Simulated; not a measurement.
in.yaml

```yaml
crystal:
  periodic: [false, false, false]
  atoms:
    - {symbol: Si, position_ang: [0.000000, 0.000000, 5.039830]}
    - {symbol: Al, position_ang: [0.000000, 0.000000, -0.606945]}
    - {symbol: H, position_ang: [0.000000, 0.000000, -4.432885]}
basis:
  gaussian: {orbitals: 6-31G}
magnetization: {spin_polarized: false, initial_magnetization: 1}
hamiltonian: {xc: {name: PBE}}
correlation: {method: ccsd, electrons: outside_noble_gas}
```

```sh
$ dft run in.yaml --threads 1 --pin off --events-out ev --progress --plain --max-ram 2393MiB
```

(1) One thing in this input was set wrong on purpose, beside settings that are merely unusual. What is the gravest fault, and what does the program do?

Answers

(1) Multiplicity of wrong parity. How the run ends: refused.
```
Error: a molecule whose nuclei and cores have a total charge of 28 cannot have a net charge of 0 together with 1 unpaired electrons
```

Timing: the CCSD/6-31G run behind this (3 atoms in its input) lasted 0.03 s of wall time on one thread of Arm Neoverse V1. The host was shared, so the time is rough. The program was a development build.
